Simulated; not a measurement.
Basis sets compared for C6H11. The state is a doublet with charge 0. Geometry PBE0-D4/def2-SVP. The program on 4 threads of Arm Neoverse V1 on a shared host; times are rough, and most runs start from earlier orbitals.

Cartesian coordinates in Å:
```
C 0.3075 -0.7086 1.1337
C 0.5731 -1.3009 -0.2464
C -0.7065 1.3553 0.0875
C -0.2657 0.8422 -1.2394
C -0.8949 0.2292 1.1081
C 0.7911 -0.2057 -1.2944
H -1.6276 1.9526 -0.0104
H 1.4433 -1.9766 -0.2187
H 0.1496 -1.5127 1.8709
H 1.7846 0.2605 -1.1060
H -1.7956 -0.3516 0.8412
H -0.5054 1.4114 -2.1420
H 0.0597 2.0583 0.4855
H -1.0792 0.6526 2.1088
H 1.2007 -0.1502 1.4710
H -0.2942 -1.9164 -0.5441
H 0.8595 -0.6396 -2.3052
```

The structure comes from a short search, and lower isomers may exist.

Binding counts from free atoms (C triplet, H doublet) in the same basis, without a counterpoise term.

```json
{"level": "PBE-D4/def2-SVP", "functions": "139", "energy (Eh)": "-234.7225", "HOMO (eV)": "-3.97", "LUMO (eV)": "-1.94", "binding per atom (eV)": "4.37", "wall time": "2.5 s"}
{"level": "PBE0-D4/def2-SVP", "functions": "139", "energy (Eh)": "-234.7726", "HOMO (eV)": "-5.35", "LUMO (eV)": "-0.71", "binding per atom (eV)": "4.33", "wall time": "4.4 s"}
```

**Question.** Estimate the rows for PBE-D4/def2-TZVP (with forces), PBE0-D4/def2-TZVP.

**Answer.** 
```json
{"level": "PBE-D4/def2-TZVP (with forces)", "functions": "252", "energy (Eh)": "-234.9718", "HOMO (eV)": "-4.06", "LUMO (eV)": "-2.12", "binding per atom (eV)": "4.32", "wall time": "7 s"}
{"level": "PBE0-D4/def2-TZVP", "functions": "252", "energy (Eh)": "-235.0161", "HOMO (eV)": "-5.37", "LUMO (eV)": "-0.89", "binding per atom (eV)": "4.28", "wall time": "11 s"}
```
